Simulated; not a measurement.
Consider the hydrogenolysis of a C–S bond: `C=NC(=N)S` + H₂ → `C=NC=N` + H₂S.

Isolated molecules relaxed with PBE0-D4/def2-TZVP; ΔE leaves out vibrations. CCSD(T)/CBS is the MP2 limit (def2-TZVPP, def2-QZVPP) plus CCSD(T) − MP2 in def2-TZVPP, frozen cores. This one scheme is used for every species. Each species was taken in one conformer, which may not be the lowest.

| species | MP2/CBS(def2) energy (Eh) |
| --- | --- |
| `C=NC(=N)S` | -585.56112 |
| H₂ | -1.16771 |
| `C=NC=N` | -187.80350 |
| H₂S | -398.94045 |

**Question.** Work out ΔE.

**Answer.** ΔE = (-187.80350) + (-398.94045) − (-585.56112) − (-1.16771) = -0.01512 Eh = -9.5 kcal/mol. CCSD(T)/CBS gives -12.4 kcal/mol.

Largest T1 diagnostic among the species: 0.015.

From r2SCAN to r2SCAN0 (25 % exact exchange), in def2-TZVPP and without D4, ΔE moves by −2.0 kcal/mol. Leaving LDA and LC-ωPBE aside and taking each functional with its dispersion term where it has one, the values, not all of them listed here, spread over 7.2 kcal/mol, from BHLYP-D4 to revPBE-D4. LDA lies +2.7 kcal/mol from PBE without D4. The D4 term adds +3.0 kcal/mol with B3LYP and +1.6 kcal/mol with PBE0; it sums over pairs of atoms, weighted by their polarisabilities, and B3LYP, whose exchange is more repulsive, gets the larger term.

B3LYP here is the variant with VWN-RPA as its local correlation; programs differ in this.

Wall times of runs on species here (2 to 9 atoms): revPBE-D4/def2-TZVPP single point (4 runs), 0.1 to 2.8 s each; LC-wPBE/def2-TZVPP single point (2 runs), 2 to 3.6 s each; PBE0-D4/def2-TZVP relaxation (4 runs), 0.15 s to 2 min each; PBE0-D4/def2-TZVP vibrational analysis (4 runs), 0.15 s to 3.1 min each. They ran on 2 threads of Arm Neoverse V2 (where recorded). Some hosts were shared, and the program was a development build.
